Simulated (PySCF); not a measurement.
# NEVPT2(12,10)/STO-3G run of AlH2F (SMILES [H][Al]([H])[F])

Aim: the energy change on altering one bond length of AlH2F at NEVPT2(12,10)/STO-3G, from 2 runs. Input form: a Python script.

Program for the calculation: PySCF 2.14.0.

9 further runs of the same task are left out: 9 set aside as unsound or not needed.

## Step 1: The structure to begin with

AlH2F has 4 atoms, charge 0, and is taken as a singlet. SMILES: `[H][Al]([H])[F]`. Geometry: a GFN2-xTB relaxation, a rough one for these elements and not checked as a minimum.

Bond lengths: Al1–F4 1.642 Å, Al1–H2 1.528 Å, Al1–H3 1.528 Å. Angles: H2–Al1–F4 119.2°, H3–Al1–F4 119.2°, H2–Al1–H3 121.7°.

## Step 2: The energy at NEVPT2(12,10)/STO-3G

The input, start.xyz:

```xyz
4

Al     0.019600     0.032680     0.000940
H      1.546910    -0.017870     0.014080
H     -0.738990     1.358820    -0.019420
F     -0.827520    -1.373630     0.004400
```

The input, run.py:

```python
import numpy
from pyscf import gto, scf, mp, mcscf, mrpt

mol = gto.M(
    atom='start.xyz',
    verbose=3,
    charge=0,
    max_memory=1860,
    basis='sto-3g',
)

hf = scf.RHF(mol)
hf.conv_tol = 1e-10
hf.kernel()
if not hf.converged:
    hf = hf.newton().run(hf.mo_coeff, hf.mo_occ)

pt = mp.MP2(scf.addons.convert_to_uhf(hf)).run()
noons, natorbs = mcscf.addons.make_natural_orbitals(pt)
print('natural occupations', numpy.round(noons[:40], 4))
cas = mcscf.CASSCF(hf, 10, 12)
cas.fix_spin_(ss=0.0)
cas.natorb = True
cas.kernel(natorbs)
e_pt2 = mrpt.NEVPT(cas).kernel()
e_tot = cas.e_tot + e_pt2
print('E = %.10f Eh' % e_tot)
```

The run is started by

```console
$ OMP_NUM_THREADS=1 python run.py
```

The log of the run:

```text
converged SCF energy = -338.234252255394
E(UMP2) = -338.288626426008  E_corr = -0.0543741706141499
E(SCS-UMP2) = -338.292613697  E_corr = -0.0583614416059862
natural occupations [2.     2.     1.9998 1.9997 1.9995 1.9995 1.9993 1.9975 1.9924 1.99
 1.9873 1.9843 0.0206 0.0102 0.0101 0.0096]
CASSCF energy = -338.301391197712
CASCI E = -338.301391197712  E(CI) = -39.1639739626467  S^2 = 0.0000000
Sr    (-1)',   E = -0.00000000000000
Si    (+1)',   E = -0.00347092689579
Sijrs (0)  ,   E = 0.00000000000000
Sijr  (+1) ,   E = -0.00000000000000
Srsi  (-1) ,   E = -0.00000000000000
Srs   (-2) ,   E = 0.00000000000000
Sij   (+2) ,   E = -0.00242248817049
Sir   (0)' ,   E = -0.00000000000000
Nevpt2 Energy = -0.005893415066280
E = -338.3072846128 Eh
```

Run time: 31 s. Hardware: 1 thread of Arm Neoverse V2, shared host; peak memory 0.16 GiB.

## Step 3: The distorted shape, same level

The input, geometry.xyz:

```xyz
4

Al    -1.813126     0.093338    -0.014828
H      1.546910    -0.017870     0.014080
H     -2.571716     1.419478    -0.035188
F     -2.660246    -1.312972    -0.011368
```

The input, job.py:

```python
import numpy
from pyscf import gto, scf, mp, mcscf, mrpt

mol = gto.Mole()
mol.atom = 'geometry.xyz'
mol.basis = 'sto-3g'
mol.verbose = 3
mol.spin = 0
mol.charge = 0
mol.max_memory = 1860
mol.build()

myscf = mol.RHF()
myscf.conv_tol = 1e-10
myscf.kernel()
if not myscf.converged:
    myscf = myscf.newton().run(myscf.mo_coeff, myscf.mo_occ)

pt = mp.MP2(scf.addons.convert_to_uhf(myscf)).run()
noons, natorbs = mcscf.addons.make_natural_orbitals(pt)
print('natural occupations', numpy.round(noons[:40], 4))
cas = mcscf.CASSCF(myscf, 10, 12)
cas.fix_spin_(ss=0.0)
cas.natorb = True
cas.kernel(natorbs)
e_pt2 = mrpt.NEVPT(cas).kernel()
e_final = cas.e_tot + e_pt2
print('Final energy', e_final)
```

The run is started by

```console
$ OMP_NUM_THREADS=1 python job.py
```

The log of the run:

```text
converged SCF energy = -337.90709377215
E(UMP2) = -338.043692830717  E_corr = -0.136599058566849
E(SCS-UMP2) = -338.061790014419  E_corr = -0.154696242269293
natural occupations [2.     2.     1.9999 1.9995 1.9995 1.9995 1.9993 1.9945 1.991  1.9858
 1.98   1.6254 0.3842 0.0169 0.0123 0.0121]
CASSCF energy = -338.115668811611
CASCI E = -338.115668811611  E(CI) = -37.4597706589622  S^2 = 0.0000000
Sr    (-1)',   E = -0.00000000000000
Si    (+1)',   E = -0.00340631011634
Sijrs (0)  ,   E = 0.00000000000000
Sijr  (+1) ,   E = -0.00000000000000
Srsi  (-1) ,   E = -0.00000000000000
Srs   (-2) ,   E = 0.00000000000000
Sij   (+2) ,   E = -0.00216169298526
Sir   (0)' ,   E = -0.00000000000000
Nevpt2 Energy = -0.005568003101600
Final energy -338.12123681471286
```

Run time: 24 s. Hardware: 1 thread of Arm Neoverse V2, shared host; peak memory 0.16 GiB.

## Step 4: Outcome

Level: NEVPT2(12,10)/STO-3G.

```
                                                          quantity          value
                                         first shape: total energy  -338.30728 Eh
                 first shape: dipole moment (Hartree–Fock density)         0.72 D
                  first shape: HOMO energy (Hartree–Fock orbitals)       -8.93 eV
                  first shape: LUMO energy (Hartree–Fock orbitals)        9.27 eV
                first shape: HOMO–LUMO gap (Hartree–Fock orbitals)       18.20 eV
                                     distorted shape: total energy  -338.12124 Eh
             distorted shape: dipole moment (Hartree–Fock density)         3.35 D
              distorted shape: HOMO energy (Hartree–Fock orbitals)       -2.67 eV
              distorted shape: LUMO energy (Hartree–Fock orbitals)        3.42 eV
            distorted shape: HOMO–LUMO gap (Hartree–Fock orbitals)        6.09 eV
energy change with the Al1–H2 bond stretched from 1.528 to 3.362 Å       5.063 eV
```

What this shows: With the Al1–H2 bond stretched from 1.528 to 3.362 Å the energy rises by 5.06 eV (117 kcal/mol). The first shape isn't relaxed at this level, so the change isn't measured from a minimum. The minimal basis adds a large error of its own. Mulliken charges (first shape) of the mean-field density run from -0.38 on F4 to +0.95 on Al1.
